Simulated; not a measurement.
Born–Oppenheimer molecular dynamics of C$_{2}$H$_{6}$Si (9 atoms, charge 0, multiplicity 1). It starts at the highest image of a converged band, a first-order saddle point between two minima.

Level of theory: RKS B3LYP/STO-3G.

```json
{"ensemble": "NVE (velocity Verlet)", "time step": "0.5 fs", "steps asked": "200", "starting velocities drawn for": "100 K", "seed": "3533"}
```

First frame:

```xyz
9
Properties=species:S:1:pos:R:3
C -0.635 0.652 -0.622
C 0.533 -0.263 -0.222
Si 1.302 -0.629 1.367
H -1.427 0.084 -1.140
H -0.271 1.418 -1.332
H -1.075 1.160 0.250
H 0.950 -0.764 -1.120
H 0.475 -1.722 0.646
H 0.238 0.020 2.158
```

**Question.** What does the run give?

**Answer.** All steps were run.

```json
{
  "steps done": "200",
  "time covered": "100 fs",
  "mean temperature over the second half": "1066 K",
  "spread of the potential energy over the second half": "33.7 meV per atom",
  "mean potential energy of the second half above the start": "-97.3 meV per atom"
}
```

The conserved energy stayed within 0.9 meV per atom of its start (net change -0.18 meV per atom), so the integration is sound. The system heated up, since it started high on the potential surface and ran downhill. A run of 0.1 ps of so small a system gives no equilibrium averages. The orbitals stay closed-shell, which can raise the energy where a bond breaks towards radicals; this wasn't checked here. Limits of this set-up: minimal basis.

**Question.** What happens to the structure?

**Answer.** The step under study would form Si3–H8 and break C2–H8. These pairs go: Si3–H8 1.55 → 2.81 Å, C2–H8 1.70 → 1.18 Å. In the last frame they stand as before the step (other bonds may differ from the relaxed reactants and products). It ends as one piece, C2H6Si. Pairs count as bonded within 1.25 times the sum of covalent radii (0.12 Å more for H–H). This is one draw of velocities; another would differ in detail.

**Question.** How do temperature and energy run in time?

**Answer.** 
```json
{"time (fs)": "0.0", "T (K)": "100", "potential energy less start (eV)": "0.000", "conserved less start (meV/atom)": "0.00"}
{"time (fs)": "8.0", "T (K)": "96", "potential energy less start (eV)": "0.004", "conserved less start (meV/atom)": "0.06"}
{"time (fs)": "16.0", "T (K)": "1287", "potential energy less start (eV)": "-1.077", "conserved less start (meV/atom)": "-0.35"}
{"time (fs)": "24.0", "T (K)": "913", "potential energy less start (eV)": "-0.734", "conserved less start (meV/atom)": "0.10"}
{"time (fs)": "32.0", "T (K)": "839", "potential energy less start (eV)": "-0.668", "conserved less start (meV/atom)": "0.13"}
{"time (fs)": "40.0", "T (K)": "960", "potential energy less start (eV)": "-0.785", "conserved less start (meV/atom)": "-0.78"}
{"time (fs)": "48.0", "T (K)": "1003", "potential energy less start (eV)": "-0.814", "conserved less start (meV/atom)": "0.36"}
{"time (fs)": "56.0", "T (K)": "1303", "potential energy less start (eV)": "-1.091", "conserved less start (meV/atom)": "-0.27"}
{"time (fs)": "64.0", "T (K)": "777", "potential energy less start (eV)": "-0.613", "conserved less start (meV/atom)": "-0.04"}
{"time (fs)": "72.0", "T (K)": "463", "potential energy less start (eV)": "-0.328", "conserved less start (meV/atom)": "0.12"}
{"time (fs)": "80.0", "T (K)": "1823", "potential energy less start (eV)": "-1.565", "conserved less start (meV/atom)": "-0.64"}
{"time (fs)": "88.0", "T (K)": "945", "potential energy less start (eV)": "-0.763", "conserved less start (meV/atom)": "0.12"}
{"time (fs)": "96.0", "T (K)": "841", "potential energy less start (eV)": "-0.672", "conserved less start (meV/atom)": "-0.17"}
```

Run time: 3.4 min on 1 thread of Arm Neoverse V2, on a shared host, peak memory 0.09 GiB.
